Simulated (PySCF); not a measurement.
# C₃H₆N₂O, a complex of two parts: NMR shifts and spin-spin couplings, part 2 of 4

PySCF 2.14.0. Atoms count from 0, parts from 1.

## 5. Indirect couplings: 600 fs

What the job is given:

```
{"job": {"kind": "j", "xc": "B3LYP", "basis": "pcJ-1", "nuclei": 4}, "charge": 0, "multiplicity": 1, "parts": [{"atoms": "0-5", "charge": 0, "multiplicity": 1}, {"atoms": "6-11", "charge": 0, "multiplicity": 1}]}
C     -0.176252    -0.875806     2.308668
C      0.940659    -0.827608     1.396328
N      1.777564    -0.887549     0.643268
H     -0.937907    -0.081812     2.193219
H     -0.740130    -1.879213     2.060796
H      0.131262    -0.922924     3.354815
N      2.152391    -0.313761    -2.361188
C      1.124381     0.453408    -1.783520
O     -0.025627     0.414048    -2.000549
H      2.036220    -0.579830    -3.321909
H      3.082135     0.058869    -2.269899
H      1.467348     1.061764    -0.944569
```

Level: B3LYP/pcJ-1 indirect spin-spin coupling, non-relativistic, gas phase.

The program printed:

```text
coarse grid: 10192 points
cycle   1  E = -302.4267182615  dE =  7.232e-01  |g| = 9.326e-01  |ddm| = 2.772e+00
cycle   2  E = -301.8575280091  dE =  5.692e-01  |g| = 1.932e+00  |ddm| = 2.174e+00
cycle   3  E = -302.5876232453  dE = -7.301e-01  |g| = 2.179e-01  |ddm| = 1.640e+00
cycle   4  E = -302.5958888505  dE = -8.266e-03  |g| = 1.040e-01  |ddm| = 1.950e-01
cycle   5  E = -302.5977857690  dE = -1.897e-03  |g| = 2.983e-02  |ddm| = 6.461e-02
cycle   6  E = -302.5979409594  dE = -1.552e-04  |g| = 1.390e-02  |ddm| = 2.387e-02
cycle   7  E = -302.5979782964  dE = -3.734e-05  |g| = 3.639e-03  |ddm| = 1.001e-02
cycle   8  E = -302.5979810032  dE = -2.707e-06  |g| = 5.343e-04  |ddm| = 2.585e-03
final grid: 99048 points
cycle   9  E = -302.6531713628  dE = -1.054e-04  |g| = 6.746e-03  |ddm| = 1.435e-02
cycle  10  E = -302.6531541557  dE =  1.721e-05  |g| = 1.161e-02  |ddm| = 1.003e-02
cycle  11  E = -302.6531790669  dE = -2.491e-05  |g| = 1.907e-03  |ddm| = 7.477e-03
cycle  12  E = -302.6531797237  dE = -6.568e-07  |g| = 5.248e-04  |ddm| = 1.649e-03
cycle  13  E = -302.6531797639  dE = -4.021e-08  |g| = 2.608e-04  |ddm| = 3.790e-04
cycle  14  E = -302.6531797774  dE = -1.352e-08  |g| = 4.827e-05  |ddm| = 1.680e-04
cycle  15  E = -302.6531797778  dE = -4.385e-10  |g| = 1.872e-05  |ddm| = 3.712e-05
converged SCF energy = -302.6531797778

Indirect spin-spin couplings (Hz)
  i      j    bonds     total        FC       PSO       DSO        SD
  0 C    1 C    1     77.576    78.581    -1.640     0.196     0.439
  0 C    2 N    2      2.756     2.397     0.333     0.079    -0.053
  1 C    2 N    1    -24.702   -18.563    -0.009    -0.004    -6.126
  1 C    3 H    2     -5.756    -5.861     0.200    -0.213     0.117
  1 C    4 H    2    -12.710   -12.841     0.033    -0.019     0.117
  1 C    5 H    2     -7.143    -7.234     0.142    -0.181     0.130
  1 C    6 N   99     -0.418    -0.417    -0.016     0.015    -0.000
  2 N    3 H    3     -1.660    -1.519    -0.410     0.227     0.042
  2 N    4 H    3     -1.582    -1.516    -0.279     0.187     0.026
  2 N    5 H    3     -1.674    -1.519    -0.427     0.231     0.041
  2 N    6 N   99      1.148     1.150    -0.007     0.011    -0.006
  2 N    7 C   99     -1.870    -1.865     0.014    -0.043     0.024
  2 N   11 H   99     -1.381    -1.391     0.120    -0.189     0.078
  3 H    7 C   99      0.221     0.240    -0.036     0.022    -0.004
  6 N    7 C    1     -7.252   -10.151     2.974    -0.097     0.022
  6 N    8 O    2     -0.831     1.572    -2.856    -0.028     0.481
  6 N    9 H    1    -75.795   -72.597    -2.676    -0.256    -0.265
  6 N   10 H    1    -78.621   -75.418    -2.689    -0.253    -0.260
  6 N   11 H    2    -19.813   -20.228     0.283     0.119     0.012
  7 C    8 O    1     18.562     6.083    14.515    -0.060    -1.976
  7 C    9 H    2     -2.782    -1.870    -0.409    -0.478    -0.026
  7 C   10 H    2      1.373     2.492    -0.647    -0.415    -0.057
  7 C   11 H    1    197.952   197.086    -0.747     1.247     0.366

== part 1 alone, relaxed ==
coarse grid: 5096 points
cycle   1  E = -132.6933901500  dE =  2.576e-01  |g| = 4.352e-01  |ddm| = 2.011e+00
cycle   2  E = -132.5343181550  dE =  1.591e-01  |g| = 9.607e-01  |ddm| = 1.115e+00
cycle   3  E = -132.7374621290  dE = -2.031e-01  |g| = 1.053e-01  |ddm| = 7.443e-01
cycle   4  E = -132.7399258763  dE = -2.464e-03  |g| = 3.070e-02  |ddm| = 8.446e-02
cycle   5  E = -132.7401386925  dE = -2.128e-04  |g| = 5.311e-03  |ddm| = 2.259e-02
cycle   6  E = -132.7401450598  dE = -6.367e-06  |g| = 9.537e-04  |ddm| = 4.461e-03
final grid: 49528 points
cycle   7  E = -132.7635288576  dE = -4.208e-05  |g| = 4.254e-03  |ddm| = 9.426e-03
cycle   8  E = -132.7635281774  dE =  6.802e-07  |g| = 4.506e-03  |ddm| = 5.335e-03
cycle   9  E = -132.7635328843  dE = -4.707e-06  |g| = 2.745e-04  |ddm| = 2.688e-03
cycle  10  E = -132.7635328621  dE =  2.213e-08  |g| = 4.363e-04  |ddm| = 4.827e-04
cycle  11  E = -132.7635329010  dE = -3.889e-08  |g| = 5.863e-05  |ddm| = 2.822e-04
cycle  12  E = -132.7635329018  dE = -7.882e-10  |g| = 9.495e-06  |ddm| = 4.456e-05
converged SCF energy = -132.7635329018

Indirect spin-spin couplings (Hz)
  i      j    bonds     total        FC       PSO       DSO        SD
  0 C    1 C    1     68.643    69.703    -1.653     0.183     0.410
  0 C    2 N    2      3.009     2.656     0.374     0.083    -0.104
  1 C    2 N    1    -22.428   -15.941    -0.080     0.006    -6.412
  1 C    3 H    2    -10.239   -10.350     0.136    -0.176     0.150
  1 C    4 H    2    -10.245   -10.356     0.136    -0.176     0.151
  1 C    5 H    2    -10.246   -10.357     0.136    -0.176     0.151
  2 N    3 H    3     -1.630    -1.489    -0.411     0.237     0.033
  2 N    4 H    3     -1.631    -1.490    -0.411     0.237     0.033
  2 N    5 H    3     -1.630    -1.490    -0.411     0.237     0.033

== part 2 alone, relaxed ==
coarse grid: 5096 points
cycle   1  E = -169.7344869532  dE =  4.890e-01  |g| = 8.569e-01  |ddm| = 1.901e+00
cycle   2  E = -168.9852269774  dE =  7.493e-01  |g| = 2.072e+00  |ddm| = 2.661e+00
cycle   3  E = -169.8664184099  dE = -8.812e-01  |g| = 2.122e-01  |ddm| = 2.241e+00
cycle   4  E = -169.8725689467  dE = -6.151e-03  |g| = 1.334e-01  |ddm| = 1.942e-01
cycle   5  E = -169.8758852680  dE = -3.316e-03  |g| = 1.640e-02  |ddm| = 6.825e-02
cycle   6  E = -169.8759359419  dE = -5.067e-05  |g| = 6.170e-03  |ddm| = 1.224e-02
cycle   7  E = -169.8759445340  dE = -8.592e-06  |g| = 1.057e-03  |ddm| = 5.439e-03
final grid: 49528 points
cycle   8  E = -169.9062682537  dE = -6.047e-05  |g| = 7.175e-03  |ddm| = 8.848e-03
cycle   9  E = -169.9062394412  dE =  2.881e-05  |g| = 1.425e-02  |ddm| = 1.145e-02
cycle  10  E = -169.9062769479  dE = -3.751e-05  |g| = 1.573e-03  |ddm| = 8.907e-03
cycle  11  E = -169.9062773834  dE = -4.355e-07  |g| = 4.012e-04  |ddm| = 1.331e-03
cycle  12  E = -169.9062774079  dE = -2.453e-08  |g| = 1.324e-04  |ddm| = 2.386e-04
cycle  13  E = -169.9062774116  dE = -3.709e-09  |g| = 1.560e-05  |ddm| = 7.969e-05
cycle  14  E = -169.9062774117  dE = -5.093e-11  |g| = 1.843e-06  |ddm| = 1.513e-05
converged SCF energy = -169.9062774117

Indirect spin-spin couplings (Hz)
  i      j    bonds     total        FC       PSO       DSO        SD
  0 N    1 C    1    -16.746   -20.141     3.464    -0.090     0.021
  0 N    2 O    2      0.135     1.942    -2.854    -0.030     1.076
  0 N    3 H    1    -93.324   -90.456    -2.283    -0.286    -0.299
  0 N    4 H    1    -95.920   -92.812    -2.474    -0.271    -0.363
  0 N    5 H    2    -22.032   -22.503     0.323     0.157    -0.008
  1 C    2 O    1     24.853    13.352    13.529    -0.062    -1.966
  1 C    3 H    2     -1.969    -0.584    -0.573    -0.650    -0.163
  1 C    4 H    2      6.345     7.591    -0.487    -0.698    -0.061
  1 C    5 H    1    191.021   190.167    -0.538     1.105     0.287
```

Wall time 30 s (1 thread of Arm Neoverse V2, shared host); peak memory 0.88 GiB.

In short: J(C7,H11) 198.0 Hz, J(N6,H10) -78.6 Hz, J(C0,C1) 77.6 Hz.

## 6. NMR shieldings: 825 fs

What the job is given:

```
{"job": {"kind": "nmr", "xc": "PBE0", "basis": "pcSseg-1", "pop": false}, "charge": 0, "multiplicity": 1, "parts": [{"atoms": "0-5", "charge": 0, "multiplicity": 1}, {"atoms": "6-11", "charge": 0, "multiplicity": 1}]}
C      0.059265     0.198898     2.593704
C      0.959671     0.045448     1.473897
N      1.456855     0.029812     0.408825
H     -0.693449     1.016610     2.468500
H     -0.459749    -0.842209     2.913201
H      0.681801     0.543748     3.468346
N      1.839795    -0.243059    -2.480971
C      1.124449     0.932099    -2.473906
O      0.073621     1.090336    -2.988258
H      1.525532    -1.028522    -3.089950
H      2.824284    -0.270757    -2.277905
H      1.570734     1.849501    -2.077038
```

Level: GIAO PBE0/pcSseg-1 NMR shielding, non-relativistic, gas phase.

The program printed:

```text
coarse grid: 10192 points
cycle   1  E = -302.0437445440  dE =  6.386e-01  |g| = 8.728e-01  |ddm| = 2.938e+00
cycle   2  E = -301.5321372785  dE =  5.116e-01  |g| = 1.809e+00  |ddm| = 2.157e+00
cycle   3  E = -302.1969480510  dE = -6.648e-01  |g| = 1.703e-01  |ddm| = 1.601e+00
cycle   4  E = -302.2017494819  dE = -4.801e-03  |g| = 8.741e-02  |ddm| = 1.458e-01
cycle   5  E = -302.2030542525  dE = -1.305e-03  |g| = 3.634e-02  |ddm| = 6.279e-02
cycle   6  E = -302.2033120674  dE = -2.578e-04  |g| = 1.045e-02  |ddm| = 2.685e-02
cycle   7  E = -302.2033333431  dE = -2.128e-05  |g| = 2.969e-03  |ddm| = 7.271e-03
cycle   8  E = -302.2033352418  dE = -1.899e-06  |g| = 5.284e-04  |ddm| = 2.649e-03
final grid: 99048 points
cycle   9  E = -302.2452027541  dE = -8.906e-06  |g| = 1.137e-02  |ddm| = 1.719e-02
cycle  10  E = -302.2451401659  dE =  6.259e-05  |g| = 2.156e-02  |ddm| = 1.981e-02
cycle  11  E = -302.2452268724  dE = -8.671e-05  |g| = 1.746e-03  |ddm| = 1.414e-02
cycle  12  E = -302.2452275132  dE = -6.408e-07  |g| = 4.987e-04  |ddm| = 1.357e-03
cycle  13  E = -302.2452275540  dE = -4.078e-08  |g| = 2.428e-04  |ddm| = 4.151e-04
cycle  14  E = -302.2452275665  dE = -1.254e-08  |g| = 3.684e-05  |ddm| = 1.604e-04
cycle  15  E = -302.2452275668  dE = -2.752e-10  |g| = 1.172e-05  |ddm| = 2.667e-05
converged SCF energy = -302.2452275668

GIAO shielding tensors (ppm)
atom      isotropic    diamagn.    paramagn.     s11        s22        s33       span
  0 C      175.489     248.174     -72.685    165.466    171.156    189.844     24.378
  1 C       58.907     268.027    -209.120    -59.045    -55.411    291.176    350.221
  2 N      -60.215     342.422    -402.637   -253.302   -228.746    301.404    554.707
  3 H       28.337      29.525      -1.188     24.067     26.711     34.232     10.165
  4 H       26.896      25.959       0.936     22.642     24.849     33.196     10.554
  5 H       28.920      24.598       4.322     24.520     26.979     35.262     10.742
  6 N      147.907     318.393    -170.486     56.646    157.272    229.803    173.157
  7 C       23.768     241.383    -217.616    -75.087     49.141     97.249    172.336
  8 O     -122.071     399.550    -521.621   -466.143   -223.814    323.744    789.887
  9 H       26.856      29.289      -2.433     22.638     24.103     33.828     11.190
 10 H       27.685      30.074      -2.389     24.648     25.715     32.692      8.044
 11 H       22.964      28.653      -5.689     20.174     22.194     26.523      6.348
```

It took 7.9 s on 1 thread of Arm Neoverse V2, shared host; peak memory 0.65 GiB.

In short: δ C7 163.2, C1 128.0, C0 11.4, N2 327.9, H11 8.75, H9 4.86 ppm.

## 7. Spin-spin couplings: 825 fs

The job, as its differences from that of step 6:

```diff
@@ -1,2 +1,2 @@
-{"job": {"kind": "nmr", "xc": "PBE0", "basis": "pcSseg-1", "pop": false}, "charge": 0, "multiplicity": 1, "parts": [{"atoms": "0-5", "charge": 0, "multiplicity": 1}, {"atoms": "6-11", "charge": 0, "multiplicity": 1}]}
+{"job": {"kind": "j", "xc": "B3LYP", "basis": "pcJ-1", "nuclei": 4}, "charge": 0, "multiplicity": 1, "parts": [{"atoms": "0-5", "charge": 0, "multiplicity": 1}, {"atoms": "6-11", "charge": 0, "multiplicity": 1}]}
 C      0.059265     0.198898     2.593704
```

Level: B3LYP/pcJ-1 indirect spin-spin coupling, non-relativistic, gas phase.

The program printed:

```text
coarse grid: 10192 points
cycle   1  E = -302.4128269742  dE =  6.092e-01  |g| = 9.443e-01  |ddm| = 2.757e+00
cycle   2  E = -301.6962383301  dE =  7.166e-01  |g| = 2.088e+00  |ddm| = 2.496e+00
cycle   3  E = -302.5805489186  dE = -8.843e-01  |g| = 2.243e-01  |ddm| = 1.963e+00
cycle   4  E = -302.5888069079  dE = -8.258e-03  |g| = 1.178e-01  |ddm| = 1.953e-01
cycle   5  E = -302.5913691942  dE = -2.562e-03  |g| = 2.954e-02  |ddm| = 7.035e-02
cycle   6  E = -302.5915074976  dE = -1.383e-04  |g| = 1.618e-02  |ddm| = 2.638e-02
cycle   7  E = -302.5915544952  dE = -4.700e-05  |g| = 5.120e-03  |ddm| = 1.081e-02
cycle   8  E = -302.5915600961  dE = -5.601e-06  |g| = 7.173e-04  |ddm| = 4.022e-03
final grid: 99048 points
cycle   9  E = -302.6462347645  dE = -1.012e-04  |g| = 6.722e-03  |ddm| = 1.221e-02
cycle  10  E = -302.6462153199  dE =  1.944e-05  |g| = 1.205e-02  |ddm| = 1.033e-02
cycle  11  E = -302.6462424162  dE = -2.710e-05  |g| = 1.763e-03  |ddm| = 7.820e-03
cycle  12  E = -302.6462429621  dE = -5.459e-07  |g| = 5.595e-04  |ddm| = 1.630e-03
cycle  13  E = -302.6462430167  dE = -5.459e-08  |g| = 1.308e-04  |ddm| = 3.516e-04
cycle  14  E = -302.6462430200  dE = -3.298e-09  |g| = 3.925e-05  |ddm| = 8.642e-05
cycle  15  E = -302.6462430202  dE = -1.667e-10  |g| = 2.695e-05  |ddm| = 3.408e-05
converged SCF energy = -302.6462430202

Indirect spin-spin couplings (Hz)
  i      j    bonds     total        FC       PSO       DSO        SD
  0 C    1 C    1     74.575    75.856    -1.857     0.173     0.402
  0 C    2 N    2      3.990     3.609     0.370     0.072    -0.061
  1 C    2 N    1    -15.428    -7.912    -0.266    -0.003    -7.246
  1 C    3 H    2     -7.373    -7.371     0.182    -0.230     0.045
  1 C    4 H    2     -9.077    -9.186     0.125    -0.152     0.137
  1 C    5 H    2    -14.993   -15.131     0.019    -0.107     0.227
  1 C    6 N   99     -0.783    -0.741    -0.071     0.016     0.014
  1 C    7 C   99      0.310     0.278     0.055    -0.011    -0.010
  1 C   10 H   99      0.192    -0.042     0.481    -0.202    -0.043
  1 C   11 H   99      0.474     0.429     0.147    -0.087    -0.016
  2 N    3 H    3     -1.693    -1.649    -0.218     0.181    -0.006
  2 N    4 H    3     -2.053    -1.937    -0.354     0.192     0.047
  2 N    5 H    3     -2.580    -2.310    -0.546     0.222     0.054
  2 N    6 N   99      2.116     2.101    -0.009     0.013     0.012
  2 N    7 C   99     -0.950    -0.933     0.019    -0.039     0.003
  2 N   11 H   99     -1.303    -1.254     0.056    -0.101    -0.004
  6 N    7 C    1    -15.571   -18.712     3.250    -0.098    -0.011
  6 N    8 O    2     -0.073     1.881    -2.767    -0.027     0.841
  6 N    9 H    1    -87.498   -84.520    -2.503    -0.280    -0.195
  6 N   10 H    1    -91.742   -88.733    -2.396    -0.277    -0.336
  6 N   11 H    2    -25.997   -26.401     0.213     0.176     0.015
  7 C    8 O    1     19.513     6.792    14.525    -0.062    -1.742
  7 C    9 H    2     -0.363     0.834    -0.512    -0.533    -0.152
  7 C   10 H    2      5.002     6.123    -0.492    -0.573    -0.056
  7 C   11 H    1    202.448   201.613    -0.670     1.203     0.303
```

Run time: 26 s. Hardware: 1 thread of Arm Neoverse V2, shared host; peak memory 0.89 GiB.

In short: J(C7,H11) 202.4 Hz, J(N6,H10) -91.7 Hz, J(N6,H9) -87.5 Hz.

## 8. NMR shieldings: 1050 fs

What the job is given:

```
{"job": {"kind": "nmr", "xc": "PBE0", "basis": "pcSseg-1", "pop": false}, "charge": 0, "multiplicity": 1, "parts": [{"atoms": "0-5", "charge": 0, "multiplicity": 1}, {"atoms": "6-11", "charge": 0, "multiplicity": 1}]}
C     -0.672094     1.054522     2.253728
C      0.434794     0.120906     2.048448
N      1.344296    -0.588520     1.793303
H     -0.618313     1.548670     3.239154
H     -0.644677     1.834054     1.444060
H     -1.627498     0.533744     2.214736
N      2.221941     1.140588    -1.363415
C      1.161559     2.003375    -1.270429
O      0.889567     3.057098    -1.765308
H      2.671480     1.077335    -2.235484
H      2.110479     0.245805    -0.860938
H      0.458702     1.522117    -0.525167
```

Method: GIAO PBE0/pcSseg-1 NMR shielding, non-relativistic, gas phase.

The program printed:

```text
coarse grid: 10192 points
cycle   1  E = -302.0628897442  dE =  6.359e-01  |g| = 8.594e-01  |ddm| = 2.965e+00
cycle   2  E = -301.4860416401  dE =  5.768e-01  |g| = 1.892e+00  |ddm| = 2.168e+00
cycle   3  E = -302.2109174003  dE = -7.249e-01  |g| = 1.679e-01  |ddm| = 1.625e+00
cycle   4  E = -302.2155844046  dE = -4.667e-03  |g| = 8.515e-02  |ddm| = 1.466e-01
cycle   5  E = -302.2169449381  dE = -1.361e-03  |g| = 2.427e-02  |ddm| = 5.515e-02
cycle   6  E = -302.2170415756  dE = -9.664e-05  |g| = 1.179e-02  |ddm| = 1.996e-02
cycle   7  E = -302.2170685524  dE = -2.698e-05  |g| = 3.268e-03  |ddm| = 8.072e-03
cycle   8  E = -302.2170708617  dE = -2.309e-06  |g| = 5.087e-04  |ddm| = 2.701e-03
final grid: 99048 points
cycle   9  E = -302.2588341385  dE = -1.021e-05  |g| = 1.148e-02  |ddm| = 1.947e-02
cycle  10  E = -302.2587698983  dE =  6.424e-05  |g| = 2.176e-02  |ddm| = 1.966e-02
cycle  11  E = -302.2588587674  dE = -8.887e-05  |g| = 2.049e-03  |ddm| = 1.425e-02
cycle  12  E = -302.2588596648  dE = -8.974e-07  |g| = 1.846e-04  |ddm| = 1.494e-03
cycle  13  E = -302.2588596676  dE = -2.778e-09  |g| = 1.601e-04  |ddm| = 2.201e-04
cycle  14  E = -302.2588596724  dE = -4.759e-09  |g| = 5.945e-05  |ddm| = 1.194e-04
cycle  15  E = -302.2588596731  dE = -7.421e-10  |g| = 1.325e-05  |ddm| = 3.689e-05
converged SCF energy = -302.2588596731

GIAO shielding tensors (ppm)
atom      isotropic    diamagn.    paramagn.     s11        s22        s33       span
  0 C      179.266     251.302     -72.036    169.248    172.487    196.063     26.815
  1 C       55.882     264.536    -208.655    -62.901    -59.626    290.172    353.073
  2 N      -48.323     339.395    -387.718   -225.882   -225.326    306.238    532.119
  3 H       29.231      24.607       4.624     24.931     26.753     36.009     11.078
  4 H       28.460      30.530      -2.070     23.177     27.676     34.527     11.350
  5 H       29.647      30.006      -0.359     25.427     27.341     36.172     10.745
  6 N      145.667     324.269    -178.601     47.083    155.281    234.638    187.555
  7 C       22.919     259.200    -236.281    -78.365     52.911     94.209    172.574
  8 O     -108.474     394.947    -503.422   -438.899   -205.364    318.840    757.739
  9 H       28.259      29.882      -1.622     22.975     24.964     36.838     13.863
 10 H       26.156      35.440      -9.284     21.791     26.158     30.519      8.728
 11 H       23.151      37.889     -14.738     17.922     23.440     28.091     10.170
```

It took 7.8 s on 1 thread of Arm Neoverse V2, shared host; peak memory 0.65 GiB.

In short: δ C7 164.0, C1 131.0, C0 7.7, N2 316.1, H11 8.57, H10 5.56 ppm.

(Part 2 of 4 ends here.)
